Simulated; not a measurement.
**Interaction energy ladder**

The pair of C2H4 (SMILES C=C, atoms 1–6) and C2H6OS (SMILES CS(C)=O, atoms 7–16), both closed shells, in one local arrangement (a lower one may exist), relaxed at PBE0-D4/def2-TZVP:

```xyz
16
angstrom
C -0.6429 -0.0659 -2.8274
C 0.4290 0.6995 -2.6898
H -1.4635 -0.0185 -2.1184
H -0.7510 -0.7609 -3.6538
H 1.2455 0.6600 -3.4039
H 0.5224 1.3887 -1.8568
C 0.7461 -0.9483 0.7517
S -0.6143 0.2012 0.9855
C -0.5880 0.1926 2.7830
O -0.1261 1.5377 0.5643
H 0.9068 -1.0228 -0.3238
H 1.6374 -0.5499 1.2398
H 0.4775 -1.9255 1.1570
H 0.3995 0.5051 3.1267
H -0.8385 -0.8028 3.1536
H -1.3398 0.9098 3.1121
```

Computed with an electronic-structure code (basis: def2-TZVPPD, with def2-QZVPPD for the basis limit); correlated methods freeze the cores. B3LYP uses VWN-RPA correlation. Extrapolation: Hartree–Fock as exp(−7.88 √X), correlation as X^−2.97. Interaction energies count from these two fragments, frozen as in the pair, with the counterpoise correction; negative means bound.

Question: What is the interaction energy by CCSD(T) at an estimated basis limit (MP2 extrapolated from triple and quadruple zeta, plus CCSD(T) − MP2 in triple zeta)? (To be estimated.)

Answer: Computed: -12.4 kJ/mol. Hartree–Fock alone gives -0.7 kJ/mol at the basis limit. It counts from the two fragments frozen as in the pair.

The same quantity by other methods in triple zeta, and each one's difference from that estimate:
```
   method  E_int (kJ/mol)  difference
   PBE-D4           -13.3        -0.9
revPBE-D4           -12.6        -0.2
  BLYP-D4           -12.5        -0.1
r2SCAN-D4           -11.9         0.5
   B97M-V           -12.1         0.3
  PBE0-D4           -13.4        -0.9
 B3LYP-D4           -13.3        -0.9
 HSE06-D4           -13.2        -0.8
  wB97X-V           -12.4         0.0
  wB97M-V           -12.3         0.1
   B2PLYP            -6.3         6.1
       HF            -0.7        11.7
      MP2           -11.8         0.6
     CCSD            -9.3         3.1
  CCSD(T)           -11.1         1.3
```
Differences are method less estimate.

Question: Which atoms make the shortest contact between the fragments?

Answer: H6 and O10, 2.51 Å apart.

Basis-set superposition shift (counterpoise-corrected less uncorrected): CCSD(T) 3.0; MP2 3.0; HF 0.3; PBE0-D4 0.4; wB97M-V 0.4 kJ/mol.

T1 diagnostic: at most 0.015.

For scale, one of the runs: CCSD(T)/def2-TZVPPD, 409 basis functions, launched by `dft run in.yaml --threads 2 --pin off --events-out ev --progress --plain --max-ram 20480MiB --backend cuda --devices 0, --max-vram 18GiB`. The run took 14 s on 2 CPU threads of an AMD EPYC 7R13 and a share of one NVIDIA H100 (shared host), with 0.97 GiB of host memory at its peak.
